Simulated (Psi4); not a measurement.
**MP2/def2-SVPD run of C2H3B (BH2(CCH))**

Aim: the energy change on altering one bond length of C2H3B (BH2(CCH)) at MP2/def2-SVPD, from 2 runs. The job is set up through a Python script.

The results are computed with Psi4 1.11.

**1. The system as given**

The species is C2H3B (6 atoms), meant as a singlet with charge 0. As SMILES, `[H]B([H])C#C`. Geometry: relaxed at GFN2-xTB.

Bond lengths: B1–C4 1.497 Å, C4–C5 1.207 Å, B1–H2 1.170 Å, B1–H3 1.170 Å, C5–H6 1.052 Å. Angles: B1–C4–C5 179.9°, H2–B1–C4 119.5°, H3–B1–C4 119.5°, C4–C5–H6 179.8°, H2–B1–H3 121.0°.

**2. A single-point energy at MP2/def2-SVPD**

Contents of calc.py:

```python
import psi4

psi4.set_memory(1600000000)
psi4.set_num_threads(1)
psi4.core.set_output_file('output.dat', False)

geom = psi4.geometry("""
0 1
B      0.568000     0.981560     0.005360
H      1.733690     0.971960     0.100340
H     -0.021130     1.988210    -0.085920
C     -0.181700    -0.313780    -0.000530
C     -0.784880    -1.359230    -0.006870
H     -1.313990    -2.268710    -0.012390
symmetry c1
no_reorient
no_com
""")

psi4.set_options({
    'basis': 'def2-SVPD',
    'puream': True,
    'e_convergence': 1e-09,
    'd_convergence': 1e-08,
    'scf_type': 'pk',
    'num_frozen_docc': 3,
    'mp2_type': 'conv',
})

e = psi4.energy("mp2")
print(f'mp2 energy: {e:.10f} Eh')
```

Launch:

```bash
$ python calc.py
```

output.dat:

```text
[...]
  Running in c1 symmetry.
[...]
  Nuclear repulsion =   47.010411207859988
[...]
  Multiplicity = 1
[...]
  Nalpha       = 10
  Nbeta        = 10
[...]
    Number of basis functions: 84
[...]
   @RHF iter   1:  -101.96704484132749   -1.07133e+00   3.01064e-03 DIIS/ADIIS
[...]
   @RHF iter  11:  -102.01288814006210   -1.64420e-11   5.74936e-09 DIIS
[...]
    Orbital Energies [Eh]
    ---------------------
    Doubly Occupied:
       1A    -11.258297     2A    -11.228728     3A     -7.625613
       4A     -1.026082     5A     -0.786541     6A     -0.712249
       7A     -0.565009     8A     -0.530402     9A     -0.421408
      10A     -0.400235
[...]
  @RHF Final Energy:  -102.01288814006210
   => Energetics <=
    Nuclear Repulsion Energy =             47.0104112078599883
    One-Electron Energy =                -228.9374688718693278
    Two-Electron Energy =                  79.9141695239472369
    Total Energy =                       -102.0128881400621026
[...]
 Multipole Moments:
 ------------------------------------------------------------------------------------
     Multipole            Electronic (a.u.)      Nuclear  (a.u.)        Total (a.u.)
 ------------------------------------------------------------------------------------
 L = 1.  Multiply by 2.5417464519 to convert [e a0] to [Debye]
 Dipole X            :          4.6816411           -4.8394185           -0.1577775
 Dipole Y            :          8.1173553           -8.3881163           -0.2707610
 Dipole Z            :          0.0276846           -0.0294230           -0.0017384
 Magnitude           :                                                    0.3133820
[...]
	SCS-MP2 Total Energy (a.u.)        :  -102.35633891643189
	SOS-MP2 Total Energy (a.u.)        :  -102.33030117150309
	SCSN-MP2 Total Energy (a.u.)       :  -102.15036743328619
[...]
	SOS-PI-MP2 Total Energy (a.u.)     :  -102.38320334340992
[...]
	MP2 Total Energy (a.u.)            :  -102.35551223438267
[...]
```

On the terminal:

```text
mp2 energy: -102.3555122344 Eh
```

It took 7.8 s on 1 thread of Intel Xeon at 2.70GHz, shared host; peak memory 0.39 GiB.

**3. The distorted shape**

Contents of calc.py:

```python
import psi4

psi4.set_memory('1600 MB')
psi4.set_num_threads(1)
psi4.set_output_file('output.dat', False)

mol = psi4.geometry("""
B      0.748959     1.295203     0.007262
H      1.914649     1.285603     0.102242
H      0.159829     2.301853    -0.084018
C     -0.000741    -0.000137     0.001372
C     -0.784880    -1.359230    -0.006870
H     -1.313990    -2.268710    -0.012390
symmetry c1
no_reorient
no_com
""")

psi4.set_options({
    'basis': 'def2-SVPD',
    'reference': 'rhf',
    'puream': True,
    'e_convergence': 1e-09,
    'd_convergence': 1e-08,
    'scf_type': 'pk',
    'num_frozen_docc': 3,
    'mp2_type': 'conv',
})

result = psi4.energy('mp2')
print(f'mp2 energy: {result:.10f} Eh')
```

Launch:

```bash
$ python calc.py
```

output.dat:

```text
[...]
  Running in c1 symmetry.
[...]
  Nuclear repulsion =   42.231043535177669
[...]
  Multiplicity = 1
[...]
  Nalpha       = 10
  Nbeta        = 10
[...]
    Number of basis functions: 84
[...]
   @RHF iter   1:  -101.78393820405790   -1.36013e+00   3.48767e-03 DIIS/ADIIS
[...]
   @RHF iter  13:  -101.86178142185068   -4.45368e-11   7.53463e-09 DIIS
[...]
    Orbital Energies [Eh]
    ---------------------
    Doubly Occupied:
       1A    -11.351257     2A    -11.326820     3A     -7.625448
       4A     -0.947951     5A     -0.823367     6A     -0.689763
       7A     -0.563825     8A     -0.523724     9A     -0.375515
      10A     -0.360840
[...]
  @RHF Final Energy:  -101.86178142185068
   => Energetics <=
    Nuclear Repulsion Energy =             42.2310435351776690
    One-Electron Energy =                -219.0086313497163246
    Two-Electron Energy =                  74.9158063926879834
    Total Energy =                       -101.8617814218506794
[...]
 Multipole Moments:
 ------------------------------------------------------------------------------------
     Multipole            Electronic (a.u.)      Nuclear  (a.u.)        Total (a.u.)
 ------------------------------------------------------------------------------------
 L = 1.  Multiply by 2.5417464519 to convert [e a0] to [Debye]
 Dipole X            :          0.1393032           -0.3939002           -0.2545970
 Dipole Y            :          0.2469946           -0.6830245           -0.4360299
 Dipole Z            :         -0.0203848            0.0173023           -0.0030824
 Magnitude           :                                                    0.5049269
[...]
	SCS-MP2 Total Energy (a.u.)        :  -102.22958388863097
	SOS-MP2 Total Energy (a.u.)        :  -102.22949823876714
	SCSN-MP2 Total Energy (a.u.)       :  -102.01158325261770
[...]
	SOS-PI-MP2 Total Energy (a.u.)     :  -102.25778414776072
[...]
	MP2 Total Energy (a.u.)            :  -102.22975518835858
[...]
```

Standard output:

```text
mp2 energy: -102.2297551884 Eh
```

Run time: 8.1 s. Hardware: 1 thread of Intel Xeon at 2.70GHz, shared host; peak memory 0.39 GiB.

**4. Outcome**

Level: MP2/def2-SVPD, 3 core orbitals frozen.

```
                                                         quantity          value
                                        first shape: total energy  -102.35551 Eh
                 first shape: HOMO energy (Hartree–Fock orbitals)      -10.89 eV
                 first shape: LUMO energy (Hartree–Fock orbitals)        1.33 eV
               first shape: HOMO–LUMO gap (Hartree–Fock orbitals)       12.22 eV
         first shape: correlation energy (3 core orbitals frozen)     -342.6 mEh
                                    distorted shape: total energy  -102.22976 Eh
             distorted shape: HOMO energy (Hartree–Fock orbitals)       -9.82 eV
             distorted shape: LUMO energy (Hartree–Fock orbitals)        0.63 eV
           distorted shape: HOMO–LUMO gap (Hartree–Fock orbitals)       10.45 eV
     distorted shape: correlation energy (3 core orbitals frozen)     -368.0 mEh
energy change with the C4–C5 bond stretched from 1.207 to 1.569 Å       3.422 eV
```

What this shows: With the C4–C5 bond stretched from 1.207 to 1.569 Å the energy rises by 3.42 eV (330 kJ/mol). The first shape isn't relaxed at this level, so the change isn't measured from a minimum.
